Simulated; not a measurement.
N, charge -1, singlet (a state made from the parent by changing its charge) (a gas-phase anion, which may not be bound at this level); HF/def2-SV(P).

The program was given this input:
Input:
```yaml
crystal:
  periodic: [false, false, false]
  atoms:
    - {symbol: N, position_ang: [0.00000000, 0.00000000, 0.00000000]}
basis:
  gaussian:
    orbitals: def2-SV_P_.json
hamiltonian:
  xc: hf
total_charge: -1
```
The basis file holds def2-SV(P) in the JSON format of the Basis Set Exchange.

Task: Predict the main parts of the log of this run.

Result: 
```
Functional definition: HF
70 factors; integrals over basis functions are off by at most 1.4e-4 eV
mean field evaluation 1: about -1471.7528 eV, gradient 1.8e1 eV
mean field evaluation 2: about -1471.7536 eV, gradient 1.8e1 eV
mean field evaluation 4: about -1472.6761 eV, gradient 9.3e-1 eV
mean field evaluation 8: about -1472.6795 eV, gradient 1.1e-5 eV
mean field evaluation 16: about -1472.6799 eV, gradient 2.1e-2 eV
mean field -1472.67951780 eV, -54.1199740612 hartree, gradient 1.1e-5 eV, S^2 0.000000; 0 other end points of the search recorded, 0 dependent functions left out
reference -1472.67951780 eV, -54.1199740612 hartree; 4, 4 occupied and 10, 10 virtual orbitals, 70 factors
Total energy: -1472.67951780 eV, -54.1199740612 hartree
```
